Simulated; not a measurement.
**Nudged elastic band run: FH2SSi**

Input file:

```yaml
crystal:
  periodic: [false, false, false]
  atoms:
    - { symbol: F, position_ang: [-0.333111, -0.020419, 1.606129] }
    - { symbol: Si, position_ang: [0.087938, -0.082321, 0.04076] }
    - { symbol: S, position_ang: [-1.15388, 1.06772, -1.217165] }
    - { symbol: H, position_ang: [-0.019898, -1.501429, -0.396462] }
    - { symbol: H, position_ang: [1.468851, 0.46285, -0.074663] }
magnetization:
  spin_polarized: true
  initial_magnetization: 1
basis:
  gaussian: { orbitals: def2-SVP }
hamiltonian:
  xc: pbe0
  dispersion: d4
neb:
  order_check: false
  images: 7
  f_tol: 0.03
  max_iterations: 60
  final_atoms:
    - { symbol: F, position_ang: [-0.24906791, -0.30158226, 1.7386903] }
    - { symbol: Si, position_ang: [0.18776069, -0.69007671, 0.21679366] }
    - { symbol: S, position_ang: [-0.05080844, 0.94680137, -1.13230472] }
    - { symbol: H, position_ang: [-0.75567523, -1.73948828, -0.28483471] }
    - { symbol: H, position_ang: [0.91769089, 1.71074687, -0.57974553] }
  initial_path:
    images:
      - { positions_ang: [[-0.333111, -0.020419, 1.606129], [0.087938, -0.082321, 0.04076], [-1.15388, 1.06772, -1.217165], [-0.019898, -1.501429, -0.396462], [1.468851, 0.46285, -0.074663]] }
      - { positions_ang: [[-0.37042053, -0.05526878, 1.62769771], [0.11104364, -0.13891426, 0.09229063], [-1.00518421, 1.09735988, -1.19141088], [-0.03389946, -1.54150795, -0.36432041], [1.34836055, 0.56473211, -0.20565806]] }
      - { positions_ang: [[-0.40773006, -0.09011856, 1.64926643], [0.13414929, -0.19550752, 0.14382127], [-0.85648841, 1.12699976, -1.16565675], [-0.04790092, -1.5815869, -0.33217882], [1.22787011, 0.66661423, -0.33665312]] }
      - { positions_ang: [[-0.44503959, -0.12496834, 1.67083514], [0.15725493, -0.25210079, 0.1953519], [-0.70779262, 1.15663964, -1.13990263], [-0.06190239, -1.62166585, -0.30003723], [1.10737966, 0.76849634, -0.46764818]] }
      - { positions_ang: [[-0.48234912, -0.15981812, 1.69240385], [0.18036058, -0.30869405, 0.24688253], [-0.55909683, 1.18627952, -1.11414851], [-0.07590385, -1.66174481, -0.26789564], [0.98688922, 0.87037845, -0.59864324]] }
      - { positions_ang: [[-0.42402882, -0.19525916, 1.70397547], [0.18221061, -0.40403971, 0.23936031], [-0.43202473, 1.12640999, -1.11868756], [-0.2458467, -1.68118067, -0.2721304], [0.96958963, 1.08047056, -0.59391881]] }
      - { positions_ang: [[-0.36570851, -0.23070019, 1.71554708], [0.18406063, -0.49938538, 0.2318381], [-0.30495263, 1.06654045, -1.12322662], [-0.41578954, -1.70061654, -0.27636517], [0.95229005, 1.29056266, -0.58919439]] }
      - { positions_ang: [[-0.30738821, -0.26614122, 1.72711869], [0.18591066, -0.59473104, 0.22431588], [-0.17788053, 1.00667091, -1.12776567], [-0.58573239, -1.72005241, -0.28059994], [0.93499047, 1.50065477, -0.58446996]] }
      - { positions_ang: [[-0.24906791, -0.30158226, 1.7386903], [0.18776069, -0.69007671, 0.21679366], [-0.05080844, 0.94680137, -1.13230472], [-0.75567523, -1.73948828, -0.28483471], [0.91769089, 1.71074687, -0.57974553]] }
```

Command:

```bash
$ dft run input.yaml --threads 1 --pin off --max-ram 2048MiB --backend cpu --events-out ev --progress --plain --runs-dir out
```

Output, in part (warnings, iteration lines, the closing report on the highest movable image, with atoms numbered from 0):

```
NEB end point (image 0): max|allowed force component| = 6.850e-3 eV/Å (the criterion of neb.relax_end_points is 1.000e-2)
NEB end point (image 8): max|allowed force component| = 1.685e-2 eV/Å (the criterion of neb.relax_end_points is 1.000e-2)
NEB iter   1: max|band force component| = 1.745e0 eV/Å  barrier→ = 1.2879 eV  barrier← = 1.1997 eV  Δτ_max = 0.1956 Å  (373 SCF iters)
NEB iter   2: max|band force component| = 9.937e-1 eV/Å  barrier→ = 1.0718 eV  barrier← = 0.9836 eV  Δτ_max = 0.1309 Å  (263 SCF iters)
NEB iter   3: max|band force component| = 1.150e0 eV/Å  barrier→ = 0.9791 eV  barrier← = 0.8909 eV  Δτ_max = 0.0535 Å  (227 SCF iters)
NEB iter   4: max|band force component| = 5.099e-1 eV/Å  barrier→ = 1.0191 eV  barrier← = 0.9309 eV  Δτ_max = 0.0196 Å  (213 SCF iters)
NEB iter   5: max|band force component| = 6.390e-1 eV/Å  barrier→ = 1.0285 eV  barrier← = 0.9404 eV  CI = image 3  Δτ_max = 0.0662 Å  (204 SCF iters)
NEB iter   6: max|band force component| = 5.421e-1 eV/Å  barrier→ = 1.1094 eV  barrier← = 1.0212 eV  CI = image 3  Δτ_max = 0.0371 Å  (220 SCF iters)
NEB iter   7: max|band force component| = 1.664e-1 eV/Å  barrier→ = 1.1166 eV  barrier← = 1.0284 eV  CI = image 3  Δτ_max = 0.0105 Å  (213 SCF iters)
NEB iter   8: max|band force component| = 5.524e-2 eV/Å  barrier→ = 1.1165 eV  barrier← = 1.0284 eV  CI = image 3  Δτ_max = 0.0024 Å  (195 SCF iters)
NEB iter   9: max|band force component| = 1.749e-2 eV/Å  barrier→ = 1.1164 eV  barrier← = 1.0283 eV  CI = image 3  Δτ_max = 0.0000 Å  (402 SCF iters)
Total energy: -21444.53964774 eV, -788.0722964233 hartree
Atom 0 at    -0.426182    -0.181859     1.718660 Å, force     0.000175    -0.000153    -0.005989 eV/Å
Atom 1 at     0.052941    -0.279319     0.173527 Å, force    -0.000088     0.006667     0.009519 eV/Å
Atom 2 at    -0.521646     1.221723    -1.129571 Å, force     0.002585    -0.004014     0.003119 eV/Å
Atom 3 at    -0.030776    -1.708706    -0.224341 Å, force     0.001971     0.004324    -0.004641 eV/Å
Atom 4 at     0.975563     0.874562    -0.579675 Å, force    -0.004644    -0.006824    -0.002009 eV/Å
Dipole moment:     0.171972    -0.227513    -0.092447 e Å
```

The run converged. A vibrational analysis at the climbing image gives one clearly imaginary mode, 1345i cm⁻¹: a first-order saddle point.

Final band (atoms are numbered from 1 in the order of the input):

```json
{"image": "0", "path coordinate (Å)": "0.00", "energy (eV)": "0.00", "Si2–H5 (Å)": "1.49", "S3–H5 (Å)": "2.92"}
{"image": "1", "path coordinate (Å)": "0.39", "energy (eV)": "0.13", "Si2–H5 (Å)": "1.50", "S3–H5 (Å)": "2.55"}
{"image": "2", "path coordinate (Å)": "0.78", "energy (eV)": "0.59", "Si2–H5 (Å)": "1.54", "S3–H5 (Å)": "2.09"}
{"image": "3", "path coordinate (Å)": "1.17", "energy (eV)": "1.12", "Si2–H5 (Å)": "1.66", "S3–H5 (Å)": "1.63"}
{"image": "4", "path coordinate (Å)": "1.49", "energy (eV)": "0.71", "Si2–H5 (Å)": "1.92", "S3–H5 (Å)": "1.40"}
{"image": "5", "path coordinate (Å)": "1.82", "energy (eV)": "0.32", "Si2–H5 (Å)": "2.26", "S3–H5 (Å)": "1.35"}
{"image": "6", "path coordinate (Å)": "2.15", "energy (eV)": "0.15", "Si2–H5 (Å)": "2.55", "S3–H5 (Å)": "1.35"}
{"image": "7", "path coordinate (Å)": "2.47", "energy (eV)": "0.11", "Si2–H5 (Å)": "2.63", "S3–H5 (Å)": "1.35"}
{"image": "8", "path coordinate (Å)": "2.80", "energy (eV)": "0.09", "Si2–H5 (Å)": "2.63", "S3–H5 (Å)": "1.35"}
```

Time of the run: 5 min on 1 thread of Arm Neoverse N1, with other jobs on the host, peak memory 0.15 GiB.
